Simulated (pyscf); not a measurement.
## Routes from H₃C–GeH₃ (SMILES [CH3][GeH3]) + HCl (SMILES Cl)

Candidate steps break at most two bonds and form at most two. Each was searched with GFN2-xTB (tblite) first. Single points on ωB97X-D3(BJ)/def2-SVP structures (PySCF, gas phase). Energies: ωB97M-D3(BJ)/def2-TZVP, eV, from the separated reactants, singlet surface; ΔG‡ with ideal gas, 1 atm, RRHO with modes under 100 cm⁻¹ raised to 100, one conformer, R ln 2 for chiral ones without a mode under 150 cm⁻¹.

| products | type | ΔE‡ | ΔE | ΔG‡ 298 K | ΔG‡ 900 K | ν‡ (cm⁻¹) |
|---|---|---|---|---|---|---|
| H₃C–GeH₂–Cl + H₂ | four-centre exchange | 1.60 | -0.62 | 1.97 | 2.76 | 967i |
| CH₄ + Cl–GeH₃ | four-centre exchange | 1.76 | -0.96 | 2.15 | 2.98 | 731i |

Candidates for which no direct saddle was found, with how the search ended (this doesn't prove that none exists):
- Cl–CH₂–GeH₃ + H₂: saddle search did not converge

Plain bond fissions and candidates not yet searched are not listed, and one of them may be faster. Each barrier is that of the saddle found; lower ones may exist. Elements up to Kr have no core potential and no relativistic terms here.
